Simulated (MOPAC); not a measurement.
# C6H6 (fulvene) at RM1

What is the vertical ionisation energy of C6H6 (fulvene) at RM1? 

The results are computed with MOPAC 23.2.5.

2 further runs of the same task are left out: 1 that didn't finish, 1 set aside as unsound or not needed.

**1. The molecule**

C6H6: 12 atoms, total charge 0, spin state singlet. As SMILES, `C=C1C=CC=C1`. The shape was relaxed beforehand at RM1.

Bond lengths: C1–C2 1.327 Å, C2–C3 1.474 Å, C3–C4 1.351 Å, C4–C5 1.470 Å, C2–C6 1.474 Å, C5–C6 1.351 Å, C1–H7 1.086 Å, C1–H8 1.086 Å, C3–H9 1.083 Å, C4–H10 1.084 Å, C5–H11 1.084 Å, C6–H12 1.083 Å. Some angles: C1–C2–C3 127.2°, C1–C2–C6 127.3°, C3–C2–C6 105.5°, C2–C3–C4 108.3°, C3–C4–C5 108.9°, C4–C5–C6 108.9°, C2–C6–C5 108.3°, C2–C1–H7 123.2°, C2–C1–H8 123.2°, C2–C3–H9 123.2°.

**2. Vibrational wavenumbers at RM1**

File mol.mop:

```
rm1 thermo(298,398,100) force threads=1 aux(precision=6)
C6H6 frequencies

C     -0.819447 1    -1.596962 1     0.913418 1
C     -0.275963 1    -0.544953 1     0.314536 1
C      0.646067 1     0.440683 1     0.906557 1
C      0.960682 1     1.350698 1    -0.041330 1
C      0.263038 1     1.002083 1    -1.287215 1
C     -0.467800 1    -0.115733 1    -1.082278 1
H     -1.494584 1    -2.283075 1     0.411536 1
H     -0.631071 1    -1.852556 1     1.951513 1
H      0.982017 1     0.394358 1     1.935225 1
H      1.612856 1     2.211382 1     0.050917 1
H      0.353526 1     1.581949 1    -2.198378 1
H     -1.100602 1    -0.645909 1    -1.783448 1
```

Launch:

```
$ mopac mol.mop
```

mol.out:

```text
MOPAC v23.2.5
RM1 CALCULATION RESULTS
[...]
           Empirical Formula: C6 H6  =    12 atoms
      MOLECULAR POINT GROUP   :   C2v
[...]
 DIPOLE           X         Y         Z       TOTAL
 POINT-CHG.    -0.429    -0.000    -0.000     0.429
 HYBRID        -0.075     0.000    -0.000     0.075
 SUM           -0.504    -0.000    -0.001     0.504
          GRADIENT NORM =   0.04246
[...]
          ZERO POINT ENERGY      61.487 KCAL/MOL
[...]
 FREQUENCY           185.79         C  1 -- C  2         +16.8% (193.7%)      0.0%
[...]
 FREQUENCY           359.97         C  1 -- C  2         +17.7% (199.8%)      0.0%
[...]
 FREQUENCY          3137.34         C  4 -- H 10         +36.0% ( 61.6%)    100.0%
[...]
 FREQUENCY          3140.42         C  5 -- H 11         +27.7% ( 53.9%)    100.0%
[...]
 FREQUENCY          3149.91         C  6 -- H 12         +36.0% ( 61.5%)    100.0%
[...]
 FREQUENCY          3159.01         C  6 -- H 12         +27.2% ( 53.7%)    100.0%
[...]
   TEMP. (K)   PARTITION FUNCTION   H.O.F.    ENTHALPY  HEAT CAPACITY ENTROPY
                                   KCAL/MOL   CAL/MOLE    CAL/K/MOL  CAL/K/MOL
 298.00  VIB.     0.3047D+01                  1356.1431    12.9027     6.7646
         ROT.     0.4780D+05                   888.2803     2.9808    24.3927
         INT.     0.1456D+06                  2244.4234    15.8835    31.1573
         TRA.     0.6674D+27                  1480.4672     4.9680    38.9795
         TOT.                       53.307    3724.8906    20.8515    70.1368
 298.00  VIB.     0.3047D+01                  1356.1431    12.9027     6.7646
         ROT.     0.4780D+05                   888.2803     2.9808    24.3927
[...]
           FORCE CONSTANT IN CARTESIAN COORDINATES (Millidynes/A)
    ATOM   CHEMICAL       X               Y               Z
   NUMBER   SYMBOL  FORCE CONSTANT  FORCE CONSTANT  FORCE CONSTANT
      1       C       14.268376        8.480381        2.035542
      2       C       16.531756        8.468398        2.242481
      3       C       12.083723       11.596823        2.141374
      4       C       14.148922        9.489858        2.156862
      5       C       14.149008        9.489771        2.156862
      6       C       12.083312       11.597234        2.141373
      7       H        2.117500        3.872370        0.343924
      8       H        2.117874        3.871994        0.343925
      9       H        1.260632        4.943035        0.347823
     10       H        4.045242        2.139034        0.359920
[...]
 * JOB ENDED NORMALLY *
[...]
```

Run time: 0.22 s. Hardware: 1 thread of Arm Neoverse N1, shared host.

**3. The doublet cation: a single-point energy at RM1**

File run.mop:

```
RM1 CHARGE=1 1SCF UHF DOUBLET DISP THREADS=1 AUX(PRECISION=6)
C6H6

C -0.819447 1 -1.596962 1 0.913418 1
C -0.275963 1 -0.544953 1 0.314536 1
C 0.646067 1 0.440683 1 0.906557 1
C 0.960682 1 1.350698 1 -0.041330 1
C 0.263038 1 1.002083 1 -1.287215 1
C -0.467800 1 -0.115733 1 -1.082278 1
H -1.494584 1 -2.283075 1 0.411536 1
H -0.631071 1 -1.852556 1 1.951513 1
H 0.982017 1 0.394358 1 1.935225 1
H 1.612856 1 2.211382 1 0.050917 1
H 0.353526 1 1.581949 1 -2.198378 1
H -1.100602 1 -0.645909 1 -1.783448 1
```

Launch:

```
$ mopac run.mop
```

run.out (excerpt; [...] marks lines left out):

```text
MOPAC v23.2.5
RM1 CALCULATION RESULTS
[...]
           Empirical Formula: C6 H6  =    12 atoms
      MOLECULAR POINT GROUP   :   C2v
[...]
     SCF FIELD WAS ACHIEVED
[...]
                              SUM =        246.57870 KCAL/MOL = FINAL HEAT OF FORMATION
          TOTAL ENERGY            =       -826.29455 EV
          ELECTRONIC ENERGY       =      -3245.51823 EV
          CORE-CORE REPULSION     =       2419.22368 EV
          COSMO AREA              =        123.89 SQUARE ANGSTROMS
          COSMO VOLUME            =        112.70 CUBIC ANGSTROMS
          IONIZATION POTENTIAL    =         15.334043 EV
          ALPHA SOMO LUMO (EV)    =        -15.375 -6.375
          BETA  SOMO LUMO (EV)    =        -15.334 -7.786
          NO. OF ALPHA ELECTRONS  =         15
          NO. OF BETA  ELECTRONS  =         14
          MOLECULAR WEIGHT        =         78.1134         POINT GROUP:  C2v
[...]
                             CARTESIAN COORDINATES
   1    C       -0.819447000    -1.596962000     0.913418000
[...]
              NET ATOMIC CHARGES AND DIPOLE CONTRIBUTIONS
  ATOM NO.   TYPE          CHARGE      No. of ELECS.   s-Pop       p-Pop
    1          C           0.113549        3.8865     1.19893     2.68752
    2          C          -0.285496        4.2855     1.18491     3.10058
    3          C           0.148390        3.8516     1.21405     2.63756
    4          C          -0.047465        4.0475     1.21607     2.83139
    5          C          -0.047454        4.0475     1.21608     2.83137
    6          C           0.148418        3.8516     1.21405     2.63753
    7          H           0.132037        0.8680     0.86796
    8          H           0.132043        0.8680     0.86796
    9          H           0.168706        0.8313     0.83129
   10          H           0.184279        0.8157     0.81572
   11          H           0.184284        0.8157     0.81572
   12          H           0.168708        0.8313     0.83129
 DIPOLE           X         Y         Z       TOTAL
 POINT-CHG.    -0.133    -0.256     0.146     0.324
 HYBRID        -0.008    -0.015     0.008     0.019
 SUM           -0.141    -0.271     0.155     0.343
[...]
                    (S**2)  =    0.813264
[...]
 * JOB ENDED NORMALLY *
[...]
```

Run time: 0.04 s. Hardware: 1 thread of Arm Neoverse N1, shared host.

**4. What came out**

At RM1:

| quantity | value |
| --- | --- |
| run 2, RM1: heat of formation | 53.3 kcal/mol |
| run 2, RM1: lowest harmonic wavenumber | 186 cm⁻¹ |
| run 2, RM1: highest harmonic wavenumber | 3159 cm⁻¹ |
| run 2, RM1: zero-point energy | 257.3 kJ/mol |
| doublet cation: total energy | -30.36576 Eh |
| doublet cation: HOMO energy (over α and β) | -15.33 eV |
| doublet cation: LUMO energy (over α and β) | -7.79 eV |
| doublet cation: heat of formation | 246.6 kcal/mol |
| doublet cation: ⟨S²⟩ | 0.813 |
| vertical ionisation energy (to the doublet cation) | 8.381 eV |

Removing an electron at fixed nuclei costs 8.38 eV (809 kJ/mol). All 30 modes (run 2, RM1) are real, so the shape is a minimum at this level.
